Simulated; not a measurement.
Born–Oppenheimer molecular dynamics of BH3O (5 atoms, charge 0, multiplicity 1). It starts from a relaxed structure.

Theory: RKS B3LYP/def2-TZVP.

| Property | Result |
| --- | --- |
| ensemble | NVT, Langevin thermostat |
| time step | 0.5 fs |
| steps asked | 150 |
| set temperature | 2000 K |
| friction | 0.02 /fs |
| seed | 406852 |

First frame:

```xyz
5
Properties=species:S:1:pos:R:3
B -0.045 -0.065 -0.072
H 0.137 -0.139 1.109
O 0.940 -0.378 -0.943
H 1.763 -0.652 -0.524
H -1.084 0.281 -0.540
```

Q: What does the run give?

A: The run went to its last step.

```json
{
  "steps done": "150",
  "time covered": "75 fs",
  "mean temperature over the second half": "2435 K",
  "spread of the potential energy over the second half": "74.0 meV per atom",
  "mean potential energy of the second half above the start": "263.2 meV per atom"
}
```

The mean temperature of the second half is 22 % above the set value. A run of 0.075 ps of so small a system gives no equilibrium averages.

Q: What happens to the structure?

A: The same pairs are bonded in the first frame and the last. Pairs count as bonded within 1.25 times the sum of covalent radii (0.12 Å more for H–H). This is one draw of velocities; another would differ in detail.

Q: How do temperature and energy run in time?

A: 
| time (fs) | T (K) | potential energy less start (eV) |
| --- | --- | --- |
| 0 | 1600 | 0.000 |
| 2.5 | 1223 | 0.495 |
| 5 | 1090 | 0.601 |
| 7.5 | 650 | 0.937 |
| 10 | 750 | 0.946 |
| 12.5 | 1656 | 0.596 |
| 15 | 1651 | 0.444 |
| 17.5 | 1907 | 0.274 |
| 20 | 1425 | 0.614 |
| 22.5 | 976 | 0.808 |
| 25 | 1214 | 0.564 |
| 27.5 | 1271 | 0.609 |
| 30 | 1153 | 0.656 |
| 32.5 | 1787 | 0.699 |
| 35 | 822 | 1.280 |
| 37.5 | 1433 | 1.095 |
| 40 | 2583 | 0.569 |
| 42.5 | 1749 | 1.264 |
| 45 | 2256 | 0.956 |
| 47.5 | 2092 | 1.272 |
| 50 | 2220 | 1.350 |
| 52.5 | 2733 | 1.138 |
| 55 | 3385 | 0.860 |
| 57.5 | 2367 | 1.672 |
| 60 | 3083 | 1.136 |
| 62.5 | 1544 | 1.753 |
| 65 | 1614 | 1.775 |
| 67.5 | 3337 | 1.274 |
| 70 | 2428 | 1.790 |
| 72.5 | 3003 | 1.763 |
| 75 | 3075 | 1.388 |

Time of the run: 3.2 min on 1 thread of Intel(R) Xeon(R) Platinum 8175M CPU @ 2.50GHz (Skylake/Cascade Lake), on a shared host, peak memory 0.12 GiB.
